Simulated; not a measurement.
# doublet SiS+: levels of theory compared

Wanted: a comparison of 6 runs (U-r2SCAN/STO-3G, U-wB97M-V/STO-3G, UB3LYP/STO-3G, UBHLYP/STO-3G, USVWN5/STO-3G, UBCCD(T)/STO-3G) of doublet SiS+. 

The calculation is run with an electronic-structure code.

48 further runs of the same task are left out: 13 that didn't finish, 35 set aside as unsound or not needed.

## (1) The system as given

SiS+ has 2 atoms, charge +1, and is taken as a doublet. As SMILES of the parent species, `[Si-]#[S+]`. The bond length is the one measured for the parent species. That shape belongs to the parent species and isn't relaxed for this state.

Bond lengths: Si1–S2 1.929 Å.

## (2) A single-point energy at U-r2SCAN/STO-3G (run 1)

Contents of molecule.yaml:

```yaml
crystal:
  periodic: [false, false, false]
  atoms:
    - {symbol: Si, position_ang: [0.000000, 0.000000, 0.000000]}
    - {symbol: S, position_ang: [0.000000, 0.000000, 1.929321]}
basis:
  gaussian:
    orbitals: STO-3G
hamiltonian:
  xc: {name: r2SCAN}
total_charge: 1
accuracy: high
magnetization:
  spin_polarized: true
  initial_magnetization: 1
```

Command:

```console
$ dft run molecule.yaml --threads 1 --pin off --max-ram 2610MiB --events-out events.jsonl --progress --plain --runs-dir runs
```

Log:

```text
Warning: RAYON_NUM_THREADS=1 ignored (pool sized by the plan → 1); use --threads N
Functional definition: r2SCAN
  name "r2SCAN"
  parameter k0 = 0.174
  parameter k1 = 0.065
  parameter a1 = 4.9479
  exchange = r2scan_x(k0 = k0, k1 = k1, a1 = a1)
  correlation = r2scan_c
299 factors; integrals over basis functions are off by at most 1.2e-8 eV
mean field evaluation 1: about -18484.1924 eV, gradient 2.8e1 eV
mean field evaluation 2: about -18398.5004 eV, gradient 8.0e1 eV
mean field evaluation 4: about -18492.2303 eV, gradient 6.6e0 eV
mean field evaluation 8: about -18492.5742 eV, gradient 1.4e-1 eV
mean field evaluation 16: about -18492.5569 eV, gradient 2.3e-4 eV
mean field evaluation 32: about -18492.2542 eV, gradient 9.2e-5 eV
mean field -18492.55690138 eV, -679.5889314203 hartree, gradient 8.9e-9 eV, S^2 0.758728; 4 other end points of the search recorded, 0 dependent functions left out
reference -18492.55690192 eV, -679.5889314403 hartree; 15, 14 occupied and 3, 4 virtual orbitals, 299 factors
Total energy: -18492.55690192 eV, -679.5889314403 hartree
```

Run time: 9.3 s. Hardware: 1 thread of Arm Neoverse N1, shared host; peak memory 0.18 GiB.

## (3) A single-point energy at U-wB97M-V/STO-3G (run 2)

Contents of job.yaml:

```yaml
crystal:
  periodic: [false, false, false]
  atoms:
    - {symbol: Si, position_ang: [0.000000, 0.000000, 0.000000]}
    - {symbol: S, position_ang: [0.000000, 0.000000, 1.929321]}
basis:
  gaussian:
    orbitals: STO-3G
total_charge: 1
magnetization:
  spin_polarized: true
  initial_magnetization: 1
hamiltonian:
  xc: {name: wB97M-V}
accuracy: high
```

Command:

```console
$ dft run job.yaml --threads 1 --pin off --max-ram 2610MiB --events-out events.jsonl --progress --plain --runs-dir runs
```

Log, shortened:

```text
Warning: RAYON_NUM_THREADS=1 ignored (pool sized by the plan → 1); use --threads N
Functional definition: wB97M-V
  name "wB97M-V"
[...]
  gx(w, u) = 1 - cx + cx01*u + cx10*w
  gss(w, u) = css00 + css04*u^4 + css10*w + css20*w^2 + css43*w^4*u^3
  gos(w, u) = cos00 + cos10*w + (cos20 + cos21*u)*w^2 + (cos60 + cos61*u)*w^6
[...]
      + integral(e_c_pw_mod_opposite_spin*gos(b97_w_opposite, b97_u_opposite)) + vv10(b, c)
299 factors; integrals over basis functions are off by at most 1.2e-8 eV
106 factors; integrals over basis functions are off by at most 7.7e-10 eV
[...]
mean field -18495.39069028 eV, -679.6930712418 hartree, gradient 5.1e-9 eV, S^2 0.752358; 3 other end points of the search recorded, 0 dependent functions left out
reference -18495.39069211 eV, -679.6930713088 hartree; 15, 14 occupied and 3, 4 virtual orbitals, 299 factors
Total energy: -18495.39069211 eV, -679.6930713088 hartree
```

Wall time 53 s (1 thread of Arm Neoverse N1, shared host); peak memory 0.38 GiB.

Run 3 isn't shown in full; the table further down has it.

## (4) A single-point energy at UBHLYP/STO-3G (run 4)

Contents of in.yaml:

```yaml
crystal:
  periodic: [false, false, false]
  atoms:
    - symbol: Si
      position_ang: [0.000000, 0.000000, 0.000000]
    - symbol: S
      position_ang: [0.000000, 0.000000, 1.929321]
basis:
  gaussian:
    orbitals: STO-3G
total_charge: 1
magnetization:
  spin_polarized: true
  initial_magnetization: 1
hamiltonian:
  xc: {name: BHLYP}
accuracy: high
```

Command:

```console
$ dft run in.yaml --threads 1 --pin off --max-ram 2610MiB --events-out events.jsonl --progress --plain --runs-dir runs
```

Log:

```text
Warning: RAYON_NUM_THREADS=1 ignored (pool sized by the plan → 1); use --threads N
Functional definition: BHLYP
  name "BHLYP"
  parameter a = 0.5
  exchange = (1 - a)*b88_x + a*exact_x
  correlation = lyp_c
299 factors; integrals over basis functions are off by at most 1.2e-8 eV
mean field evaluation 1: about -18485.9874 eV, gradient 2.6e1 eV
mean field evaluation 2: about -18436.4498 eV, gradient 7.8e1 eV
mean field evaluation 4: about -18493.6422 eV, gradient 1.6e0 eV
mean field evaluation 8: about -18493.6597 eV, gradient 3.8e-2 eV
mean field evaluation 16: about -18493.6598 eV, gradient 1.4e-6 eV
mean field evaluation 32: about -18493.8956 eV, gradient 2.1e-2 eV
mean field -18493.89560171 eV, -679.6381277502 hartree, gradient 2.0e-8 eV, S^2 0.755242; 3 other end points of the search recorded, 0 dependent functions left out
reference -18493.89561713 eV, -679.6381283167 hartree; 15, 14 occupied and 3, 4 virtual orbitals, 299 factors
Total energy: -18493.89561713 eV, -679.6381283167 hartree
```

It took 4.8 s on 1 thread of Arm Neoverse N1, shared host; peak memory 0.11 GiB.

Run 5 isn't shown in full; the table further down has it.

## (5) A single-point energy at UBCCD(T)/STO-3G (run 6)

molecule.yaml: that of step 2 with these lines changed.

```diff
@@ -8,6 +8,3 @@
     orbitals: STO-3G
-hamiltonian:
-  xc: {name: r2SCAN}
 total_charge: 1
-accuracy: high
 magnetization:
@@ -15 +12,7 @@
   initial_magnetization: 1
+correlation:
+  method: bccd_t
+  frozen_orbitals: {S: 5, Si: 5}
+accuracy: high
+scf:
+  omitted_lower_state_checks: [cluster_reference, increment]
```

Command:

```console
$ dft run molecule.yaml --threads 1 --pin off --max-ram 2610MiB --events-out events.jsonl --progress --plain --runs-dir runs
```

Log, shortened:

```text
Warning: RAYON_NUM_THREADS=1 ignored (pool sized by the plan → 1); use --threads N
Functional definition: HF
  name "HF"
[...]
299 factors; integrals over basis functions are off by at most 1.2e-8 eV
[...]
mean field -18464.14494470 eV, -678.5448112707 hartree, gradient 5.5e-8 eV, S^2 0.809179; 19 other end points of the search recorded, 0 dependent functions left out
10 core orbitals not correlated: weight in the atoms' cores, before any rotation towards them, 1.000 or more for the frozen orbitals, at most 0.000 for the correlated occupied ones
reference -18464.14494470 eV, -678.5448112707 hartree; 5, 4 occupied and 3, 4 virtual orbitals, 299 factors
second order -1.37076111 eV of doubles, -0.00000000 eV of singles
cycle   1  -1.55353424 eV  change   -1.8e-1 eV  update   9.7e-2
[...]
cycle  39  -1.79000537 eV  change   4.2e-10 eV  update  8.5e-10
perturbative correction -0.14472933 eV, -0.0053187049 hartree
Total energy: -18466.07967940 eV, -678.6159114596 hartree
Checks for a lower state left out: cluster_reference, increment
```

Run time: 2.9 s. Hardware: 1 thread of Arm Neoverse N1, shared host.

## (6) The series

```csv
run,level,frozen core orbitals,energy (Eh),⟨S²⟩,wall time
1,U-r2SCAN/STO-3G,–,-679.588931,0.759,9.3 s
2,U-wB97M-V/STO-3G,–,-679.693071,0.752,53 s
3,UB3LYP/STO-3G,–,-679.621615,0.755,4.5 s
4,UBHLYP/STO-3G,–,-679.638128,0.755,4.8 s
5,USVWN5/STO-3G,–,-677.049243,0.753,1.6 s
6,UBCCD(T)/STO-3G,10,-678.615911,0.809,2.9 s
```

## (7) What came out

| quantity | value |
| --- | --- |
| run 6: total energy | -678.61591 Eh |
| run 6: correlation energy (10 core orbitals frozen) | -71.1 mEh |
| run 6: (T) correction | -5.32 mEh |
| run 6: ⟨S²⟩ of the reference determinant | 0.809 |

**Reading.** Totals of different functionals can't be ranked against each other. In runs 1, 2, 3, 4, 5, 6 the basis is minimal, so the values are rough. All runs together took 77 s, the longest 53 s.
